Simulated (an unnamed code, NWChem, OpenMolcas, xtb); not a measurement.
# Ligand exchange: MgHF + C3H9N → MgH(NH2) + C3H7F

Species: MgHF `[F][MgH]`, singlet; C3H9N (propylamine) `CCCN`, singlet; MgH(NH2), singlet; C3H7F `CCCF`, singlet. The partners trade F for NH2: Mg–F and C–NH2 bonds give way to Mg–NH2 and C–F.

Shapes, held fixed at every level: PBE0-D4/def2-TZVP. Flexible molecules stand in one conformer, not always the lowest. Programs: unnamed code, NWChem 7.3.0, OpenMolcas 26.06, xtb 6.7.1. A level may come from different programs for different species; with the same settings they agree closely. Electronic energies: no zero-point or thermal term.

```csv
level,kind,ΔE (kJ/mol)
GFN1-xTB,semi-empirical,+107.8
HF/STO-3G,Hartree–Fock,+30.3
HF/3-21G,Hartree–Fock,+86.2
HF/def2-SVP,Hartree–Fock,+129.1
B3LYP/6-31G* (Cartesian functions),global hybrid,+134.6
PBE0/def2-SVP,global hybrid,+131.5
```

PBE0/def2-SVP gives ΔE = +131.5 kJ/mol; the levels span +30.3 to +134.6. The median of the levels is +118.5. No measured value is set beside it here. Rows in sets without polarisation functions are far from converged.

The unnamed code was a development build.
